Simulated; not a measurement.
in.yaml

```yaml
crystal:
  periodic: [false, false, false]
  atoms:
    - {symbol: Na, position_ang: [0.265181, 0.000000, 2.548112]}
    - {symbol: Mg, position_ang: [-0.294808, 0.000000, -0.415547]}
    - {symbol: H, position_ang: [0.029626, 0.000000, -2.132565]}
basis:
  gaussian: {orbitals: cc-pVTZ}
correlation: {active_space: {ras: {orbitals: [2, 0, 70], electrons: 4, max_holes: 2, max_particles: 2}, fixed_orbitals: true}}
scf: {lower_state_search: light}
output: {forces: true}
```

```sh
$ dft run in.yaml --threads 1 --pin off --events-out ev --progress --plain --max-ram 2393MiB
```

Output:

```
466 factors; integrals over basis functions are off by at most 8.2e-4 eV
mean field evaluation 1: about -9850.7500 eV, gradient 7.5e0 eV
mean field evaluation 2: about -9850.7662 eV, gradient 7.5e0 eV
mean field evaluation 4: about -9851.3063 eV, gradient 5.4e-1 eV
mean field evaluation 8: about -9851.3094 eV, gradient 7.5e-4 eV
mean field -9851.30938793 eV, -362.0289425491 hartree, gradient 3.2e-6 eV, S^2 0.000000; 0 other end points of the search recorded, 0 dependent functions left out
reference -9851.30938793 eV, -362.0289425491 hartree; 12, 12 occupied and 70, 70 virtual orbitals, 466 factors
Error: with vectors over 13575 determinants and the model space of their search the run needs 2.63 GiB of the host's memory, and 2.33 GiB are given
refused for memory
```

The run gave no result to rely on (out of memory).

Ran on 1 thread of Intel Xeon, shared host: 0.63 s wall, 0.21 GiB peak host memory.
